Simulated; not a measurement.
**A rate constant, worked out**

An elementary step of SiH3F, closed shell (SiH₂ + HF → SiH₃F ([F][SiH3]); H–F broken or loosened, Si–H, Si–F formed or tightened). The start structure is the complex of the reactants, bound by 0.22 eV, and the electronic barrier above it is 0.492 eV by CCSD(T) at an estimated basis limit (MP2 extrapolated from triple and quadruple zeta, plus CCSD(T) − MP2 in triple zeta). Program: an electronic-structure code. Basis: def2-TZVPP and def2-QZVPP. Cores are frozen in the correlated methods. Extrapolation: Hartree–Fock as exp(−7.88 √X), correlation as X^−2.97. Harmonic wavenumbers at PBE0-D4/def2-TZVP, in cm⁻¹:

Start: 197, 205, 370, 502, 640, 1001, 2064, 2068, 4031.

Saddle: 1179i, 425, 554, 699, 786, 1021, 1939, 2161, 2175.

(1) Work out the transition-state-theory rate constant at 300 K from these numbers alone (harmonic vibrations; rotation, path degeneracy and anharmonicity left out), and the Wigner tunnelling factor. Use 1 cm⁻¹ = 1.2398 × 10⁻⁴ eV and k_B = 8.617 × 10⁻⁵ eV/K.

T1 diagnostic: at most 0.017. The restricted Hartree–Fock reference is unstable towards an unrestricted one at one or more of these structures.

Answers

(1) Zero-point energies, half the sums: start 11078/2 cm⁻¹ = 0.6867 eV; saddle, real modes only, 9760/2 cm⁻¹ = 0.6050 eV.
Barrier with zero-point energy: 0.492 + 0.6050 − 0.6867 = 0.4103 eV.
k_BT = 0.02585 eV, so the barrier is 15.87 k_BT.
Vibrational partition functions from the zero-point level, ln q = −Σ ln(1 − exp(−hν/k_BT)): start 1.297, saddle 0.279.
k = (k_BT/h) exp(ln q‡ − ln q) exp(−E0/k_BT), with log₁₀(k_BT/h in s⁻¹) = 12.80: log₁₀ k = 12.80 + (-1.018 − 15.87)/2.3026 = 5.47, so k ≈ 3 × 10^(5) s⁻¹.
Wigner factor: 1 + (hν‡/k_BT)²/24 = 1 + (5.65)²/24 = 2.33, too large for this simple formula to be trusted. A change of 1 kcal/mol (0.043 eV) in the barrier would change k by a factor of 5.4 at this temperature.

Losses and insertions of silylenes and their heavier kin drive the gas-phase chemistry of silicon and germanium vapour deposition.

Labels in which every atom is bracketed show which atoms are joined, not bond orders.

For scale, one of the runs: CCSD(T)/def2-TZVPP, 115 basis functions, launched by `dft run in.yaml --threads 2 --pin off --events-out ev --progress --plain --max-ram 4352MiB`. The run took about 3.8 s on 2 CPU threads of an Intel Xeon Platinum 8488C (shared host).
